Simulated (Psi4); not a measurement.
**AlH3 (SMILES [H][Al]([H])[H]): M06-2X/def2-SVP (sweep point 4)**

What is the vertical ionisation energy of AlH3 at M06-2X/def2-SVP (sweep point 4)? 

The calculation is run with Psi4 1.11.

### 1 Starting point

The species is AlH3 (4 atoms), meant as a singlet with charge 0. SMILES: `[H][Al]([H])[H]`. Geometry: a GFN2-xTB relaxation, a rough one for these elements and not checked as a minimum.

Bond lengths: Al1–H2 1.553 Å, Al1–H3 1.553 Å, Al1–H4 1.553 Å. Angles: H2–Al1–H3 120.0°, H2–Al1–H4 120.0°, H3–Al1–H4 120.0°.

### 2 The energy at M06-2X/def2-SVP (sweep point 4)

File alh3.py:

```python
import psi4

psi4.set_memory(1600000000)
psi4.set_num_threads(1)
psi4.set_output_file('output.dat', False)

geom = psi4.geometry("""
0 1
Al    -0.000010    -0.000020     0.000020
H      1.552650    -0.030520     0.014610
H     -0.749810     1.359840    -0.019120
H     -0.802830    -1.329300     0.004480
units angstrom
symmetry c1
""")

psi4.set_options({
    'reference': 'rks',
    'puream': True,
    'scf_type': 'pk',
    'dft_radial_points': 99,
    'dft_spherical_points': 590,
})

energy_value, wavefunction = psi4.energy('m06-2x/def2-SVP', molecule=geom, return_wfn=True)
print('E =', round(energy_value, 9))
```

On the command line:

```console
$ python alh3.py
```

output.dat:

```text
[...]
  Running in c1 symmetry.
[...]
  Nuclear repulsion =   13.879459646128723
[...]
  Multiplicity = 1
[...]
  Nalpha       = 8
  Nbeta        = 8
[...]
    Number of basis functions: 33
[...]
   @RKS iter   1:  -244.07653159342672   -4.57016e-01   3.58155e-03 DIIS/ADIIS
[...]
   @RKS iter   6:  -244.08738957100485   -1.05157e-09   5.25578e-08 DIIS
[...]
    Orbital Energies [Eh]
    ---------------------
    Doubly Occupied:
       1A    -56.845589     2A     -4.374567     3A     -2.881620
       4A     -2.875348     5A     -2.875347     6A     -0.486186
       7A     -0.359687     8A     -0.359678
[...]
  @RKS Final Energy:  -244.08738957100485
   => Energetics <=
    Nuclear Repulsion Energy =             13.8794596461287227
    One-Electron Energy =                -366.2135429300854526
    Two-Electron Energy =                 117.6099956187121904
    DFT Exchange-Correlation Energy =      -9.3633019057603217
    Empirical Dispersion Energy =           0.0000000000000000
    VV10 Nonlocal Energy =                  0.0000000000000000
    Total Energy =                       -244.0873895710048487
[...]
 Multipole Moments:
 ------------------------------------------------------------------------------------
     Multipole            Electronic (a.u.)      Nuclear  (a.u.)        Total (a.u.)
 ------------------------------------------------------------------------------------
 L = 1.  Multiply by 2.5417464519 to convert [e a0] to [Debye]
 Dipole X            :         -0.0000635            0.0000350           -0.0000286
 Dipole Y            :         -0.0001200            0.0000699           -0.0000501
 Dipole Z            :          0.0001378           -0.0000787            0.0000592
 Magnitude           :                                                    0.0000826
[...]
```

The script printed:

```text
E = -244.087389571
```

Run time: 5.1 s. Hardware: 1 thread of Intel Xeon Platinum 8375C at 2.90GHz (Ice Lake), shared host; peak memory 0.74 GiB.

### 3 The doublet cation, same level

File run.py:

```python
import psi4

psi4.set_memory(1600000000)
psi4.set_num_threads(1)
psi4.set_output_file('alh3.out', False)

molecule = psi4.geometry("""
1 2
Al    -0.000010    -0.000020     0.000020
H      1.552650    -0.030520     0.014610
H     -0.749810     1.359840    -0.019120
H     -0.802830    -1.329300     0.004480
symmetry c1
""")

psi4.set_options({
    'basis': 'def2-SVP',
    'reference': 'uks',
    'puream': True,
    'scf_type': 'pk',
    'dft_radial_points': 99,
    'dft_spherical_points': 590,
    'maxiter': 100,
})

e_tot, wfn = psi4.energy("m06-2x", molecule=molecule, return_wfn=True)
print(f'total energy {e_tot:.8f} hartree = {e_tot * 27.211386:.5f} eV')
for k, v in sorted(psi4.core.scalar_variables().items()):
    print(f'{k:45s} {v:18.10f}')
```

On the command line:

```console
$ python run.py
```

alh3.out:

```text
[...]
  Running in c1 symmetry.
[...]
  Nuclear repulsion =   13.879459646128723
[...]
  Multiplicity = 2
[...]
  Nalpha       = 8
  Nbeta        = 7
[...]
    Number of basis functions: 33
[...]
   @UKS iter   1:  -243.65075208795420   -3.12361e-02   3.67896e-03 ADIIS/DIIS
[...]
   @UKS iter  16:  -243.66992458706378   -4.21551e-09   2.93421e-07 DIIS
[...]
   @S^2 Observed:                7.729959266E-01
[...]
    Orbital Energies [Eh]
    ---------------------
    Alpha Occupied:
       1A    -57.157187     2A     -4.682806     3A     -3.189029
       4A     -3.187787     5A     -3.181104     6A     -0.811203
       7A     -0.721788     8A     -0.615708
    Alpha Virtual:
       9A     -0.279033    10A     -0.177398    11A     -0.133884
      12A     -0.132191    13A     -0.088526    14A      0.067085
      15A      0.086414    16A      0.107052    17A      0.150302
      18A      0.180520    19A      0.257115    20A      0.276629
      21A      0.287199    22A      0.448810    23A      0.569756
      24A      0.656708    25A      1.133052    26A      1.228923
[...]
  @UKS Final Energy:  -243.66992458706378
   => Energetics <=
    Nuclear Repulsion Energy =             13.8794596461287227
    One-Electron Energy =                -361.3388666119825530
    Two-Electron Energy =                 113.0047683507713998
    DFT Exchange-Correlation Energy =      -9.2152859719813520
    Empirical Dispersion Energy =           0.0000000000000000
    VV10 Nonlocal Energy =                  0.0000000000000000
    Total Energy =                       -243.6699245870637753
[...]
 Multipole Moments:
 ------------------------------------------------------------------------------------
     Multipole            Electronic (a.u.)      Nuclear  (a.u.)        Total (a.u.)
 ------------------------------------------------------------------------------------
 L = 1.  Multiply by 2.5417464519 to convert [e a0] to [Debye]
 Dipole X            :          0.3760004            0.0000350            0.3760353
 Dipole Y            :          0.6227141            0.0000699            0.6227840
 Dipole Z            :         -0.0019993           -0.0000787           -0.0020779
 Magnitude           :                                                    0.7275072
[...]
```

On the terminal:

```text
total energy -243.66992459 hartree = -6630.59637 eV
CURRENT ENERGY                                   -243.6699245871
CURRENT REFERENCE ENERGY                         -243.6699245871
DD SOLVATION ENERGY                                 0.0000000000
DFT FUNCTIONAL TOTAL ENERGY                      -243.6699245871
DFT TOTAL ENERGY                                 -243.6699245871
DFT VV10 ENERGY                                     0.0000000000
DFT XC ENERGY                                      -9.2152859720
GRID ELECTRONS ALPHA                                8.0000000146
GRID ELECTRONS BETA                                 6.9999999997
GRID ELECTRONS TOTAL                               15.0000000143
NUCLEAR REPULSION ENERGY                           13.8794596461
ONE-ELECTRON ENERGY                              -361.3388666120
PCM POLARIZATION ENERGY                             0.0000000000
PE ENERGY                                           0.0000000000
SCF ITERATION ENERGY                             -243.6699245871
SCF ITERATIONS                                     16.0000000000
SCF TOTAL ENERGY                                 -243.6699245871
TWO-ELECTRON ENERGY                               113.0047683508
XC GRID RADIAL POINTS                              99.0000000000
XC GRID SPHERICAL POINTS                          590.0000000000
XC GRID TOTAL POINTS                           224297.0000000000
```

Run time: 13 s. Hardware: 1 thread of Intel Xeon Platinum 8375C at 2.90GHz (Ice Lake), shared host; peak memory 0.74 GiB.

### 4 Results

Level: M06-2X/def2-SVP (sweep point 4).

| quantity | value |
| --- | --- |
| singlet AlH3: total energy | -244.08739 Eh |
| singlet AlH3: dipole moment | 0.00 D |
| singlet AlH3: HOMO energy | -9.79 eV |
| singlet AlH3: LUMO energy | -1.12 eV |
| singlet AlH3: HOMO–LUMO gap | 8.66 eV |
| doublet cation: total energy | -243.66992 Eh |
| doublet cation: HOMO energy (highest over α and β) | -16.21 eV |
| doublet cation: LUMO energy (lowest over α and β) | -13.00 eV |
| doublet cation: ⟨S²⟩ | 0.773 |
| vertical ionisation energy (to the doublet cation) | 11.360 eV |

In words: Removing an electron at fixed nuclei costs 11.36 eV (1096 kJ/mol). −ε(HOMO) before ionisation, 9.79 eV, is 1.57 eV below this ionisation energy.
